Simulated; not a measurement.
Pulling on the N1–H2 bond in NH (multiplicity 3 held). Energies count from the point at 1.042 Å.


Restricted levels (R-, RO-) in cc, def2 and unpolarised 6-31G sets keep to the state of the molecule at rest. Active spaces are followed from rest. Levels need not reach the same state.

Cores are frozen in the correlated methods.

Programs: an electronic-structure code with Gaussian orbitals. Each number belongs to the level named beside it.

**Question.** Predict the energy at R = 4.168 Å from SC-NEVPT2 on CASSCF(6,5)/cc-pVTZ.

**Answer.** 322 kJ/mol

**Question.** What energy at R = 4.168 Å does RO-PBE/cc-pVTZ give?

**Answer.** 585 kJ/mol

**Question.** Estimate the energy at R = 4.168 Å that FIC-MRCISD+Q on CASSCF(6,5)/cc-pVTZ returns for this input.

**Answer.** 329 kJ/mol

Doubts at one or more of the structures used: a restricted determinant that unrestricted orbitals would lower (RO-PBE/cc-pVTZ).
